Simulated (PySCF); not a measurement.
**Basis-set dependence of population analyses: `CCC[N+](=O)[O-]`**

C3H7NO2.
Structure used (PBE0-D3(BJ)/def2-SVP), in Å, numbered top down from 1:
```xyz
13
C3H7NO2 angstrom
C     -1.3927    0.2837    0.5606
C     -0.4216   -0.7908    0.0991
C      0.6918   -0.2672   -0.7795
N      1.5979    0.6881   -0.0563
O      1.7921    0.4912    1.1209
O      2.0981    1.5676   -0.7154
H     -2.2115   -0.1541    1.1496
H     -1.8418    0.8168   -0.2925
H     -0.8880    1.0248    1.1988
H     -0.9517   -1.5642   -0.4811
H      0.0288   -1.2979    0.9656
H      0.3360    0.2833   -1.6599
H      1.3596   -1.0733   -1.1201
```

PBE0 throughout (PySCF), one geometry, spherical d and f functions. The structure is a single PBE0-D3(BJ)/def2-SVP conformer in the gas phase; no vibrational or solvent corrections. Atoms taken as equivalent share a column and are averaged. The first 7 of 8 kinds of atom are listed.

Mulliken charges (e):

```tsv
basis	functions	C1	C2	C3	N4	O5/O6	H7/H8/H9	H10/H11
STO-3G	37	-0.234	-0.143	-0.082	+0.137	-0.163	+0.083	+0.093
6-31G	68	-0.500	-0.337	-0.165	+0.216	-0.294	+0.179	+0.194
6-31G*	98	-0.537	-0.346	-0.240	+0.486	-0.382	+0.188	+0.197
def2-SVP	119	-0.095	-0.127	+0.089	+0.186	-0.248	+0.055	+0.063
6-311+G(2d,p)	204	-0.537	-0.192	-0.229	+0.233	-0.207	+0.156	+0.156
def2-TZVP	228	-0.396	-0.178	-0.181	+0.408	-0.301	+0.133	+0.123
```

IAO charges (e):

| basis | functions | C1 | C2 | C3 | N4 | O5/O6 | H7/H8/H9 | H10/H11 |
| --- | --- | --- | --- | --- | --- | --- | --- | --- |
| STO-3G | 37 | -0.394 | -0.262 | -0.232 | +0.309 | -0.214 | +0.137 | +0.145 |
| 6-31G | 68 | -0.436 | -0.267 | -0.219 | +0.505 | -0.354 | +0.150 | +0.158 |
| 6-31G* | 98 | -0.417 | -0.256 | -0.206 | +0.572 | -0.382 | +0.143 | +0.150 |
| def2-SVP | 119 | -0.406 | -0.251 | -0.197 | +0.567 | -0.380 | +0.139 | +0.147 |
| 6-311+G(2d,p) | 204 | -0.429 | -0.262 | -0.208 | +0.580 | -0.391 | +0.148 | +0.154 |
| def2-TZVP | 228 | -0.430 | -0.262 | -0.209 | +0.583 | -0.391 | +0.147 | +0.154 |

Hirshfeld charges (e):

```json
{"basis": "STO-3G", "functions": "37", "C1": "-0.041", "C2": "-0.006", "C3": "+0.028", "N4": "+0.213", "O5/O6": "-0.174", "H7/H8/H9": "+0.017", "H10/H11": "+0.021"}
{"basis": "6-31G", "functions": "68", "C1": "-0.101", "C2": "-0.051", "C3": "-0.005", "N4": "+0.252", "O5/O6": "-0.204", "H7/H8/H9": "+0.038", "H10/H11": "+0.042"}
{"basis": "6-31G*", "functions": "98", "C1": "-0.101", "C2": "-0.053", "C3": "-0.003", "N4": "+0.243", "O5/O6": "-0.200", "H7/H8/H9": "+0.038", "H10/H11": "+0.042"}
{"basis": "def2-SVP", "functions": "119", "C1": "-0.114", "C2": "-0.065", "C3": "-0.019", "N4": "+0.266", "O5/O6": "-0.196", "H7/H8/H9": "+0.040", "H10/H11": "+0.044"}
{"basis": "6-311+G(2d,p)", "functions": "204", "C1": "-0.115", "C2": "-0.072", "C3": "-0.021", "N4": "+0.224", "O5/O6": "-0.185", "H7/H8/H9": "+0.043", "H10/H11": "+0.048"}
{"basis": "def2-TZVP", "functions": "228", "C1": "-0.119", "C2": "-0.072", "C3": "-0.023", "N4": "+0.233", "O5/O6": "-0.186", "H7/H8/H9": "+0.044", "H10/H11": "+0.048"}
```

ESP-fitted charges (e):

```json
{"basis": "STO-3G", "functions": "37", "C1": "-0.405", "C2": "+0.092", "C3": "-0.258", "N4": "+0.706", "O5/O6": "-0.361", "H7/H8/H9": "+0.111", "H10/H11": "+0.034"}
{"basis": "6-31G", "functions": "68", "C1": "-0.388", "C2": "+0.140", "C3": "-0.303", "N4": "+0.900", "O5/O6": "-0.485", "H7/H8/H9": "+0.108", "H10/H11": "+0.027"}
{"basis": "6-31G*", "functions": "98", "C1": "-0.373", "C2": "+0.156", "C3": "-0.239", "N4": "+0.717", "O5/O6": "-0.409", "H7/H8/H9": "+0.103", "H10/H11": "+0.016"}
{"basis": "def2-SVP", "functions": "119", "C1": "-0.331", "C2": "+0.168", "C3": "-0.258", "N4": "+0.796", "O5/O6": "-0.439", "H7/H8/H9": "+0.090", "H10/H11": "+0.009"}
{"basis": "6-311+G(2d,p)", "functions": "204", "C1": "-0.361", "C2": "+0.193", "C3": "-0.235", "N4": "+0.730", "O5/O6": "-0.426", "H7/H8/H9": "+0.099", "H10/H11": "+0.006"}
{"basis": "def2-TZVP", "functions": "228", "C1": "-0.368", "C2": "+0.212", "C3": "-0.266", "N4": "+0.746", "O5/O6": "-0.425", "H7/H8/H9": "+0.099", "H10/H11": "+0.002"}
```

Some averages cover members that differ in this geometry, most widely: H10/H11, Mulliken in 6-311+G(2d,p) +0.142 to +0.170; H7/H8/H9, Mulliken in def2-TZVP +0.119 to +0.146; H10/H11, Mulliken in 6-31G +0.181 to +0.207 e.

Problem. Which scheme is steadiest as the basis changes?

Solution. Largest range over the bases for any column: Hirshfeld 0.08 e, ESP-fitted 0.19 e, IAO 0.27 e, Mulliken 0.44 e. Hirshfeld charges move least and Mulliken charges most, counted in e. Without the minimal STO-3G basis the ranges are Hirshfeld 0.04, ESP-fitted 0.18, IAO 0.08, Mulliken 0.44 e.

Problem. How much do the charges still move between the two largest bases, 6-311+G(2d,p) and def2-TZVP?

Solution. At most, over all atoms: Mulliken 0.175 e, IAO 0.003 e, Hirshfeld 0.009 e, ESP-fitted 0.031 e.

Problem. What do the same runs give for the total energy, the frontier levels and the dipole moment?

Solution. 
```tsv
basis	energy (Eh)	HOMO (eV)	LUMO (eV)	μ (D)
STO-3G	-319.0672	-4.43	2.12	2.63
6-31G	-323.1610	-8.47	-1.73	3.84
6-31G*	-323.2775	-8.27	-1.33	3.53
def2-SVP	-323.0450	-8.41	-1.52	3.56
6-311+G(2d,p)	-323.3850	-8.65	-1.81	3.76
def2-TZVP	-323.4133	-8.59	-1.70	3.66
```

The dipole is fixed by the density alone, so its range of 1.21 D shows that the density itself changes with the basis, not only its division among atoms.

Wall-clock times with 13 atoms in the input: PBE0/STO-3G NMR shielding, 2.8 s; PBE0/6-31G NMR shielding, 5.6 s; PBE0/6-31G* NMR shielding, 7.7 s; PBE0/def2-SVP NMR shielding, 9 s; PBE0/6-311+G(2d,p) NMR shielding, 20 s; PBE0/def2-TZVP NMR shielding, 24 s. They ran on one thread of Arm Neoverse V1. Each time covers all that its run computed. The hosts were shared with other jobs.
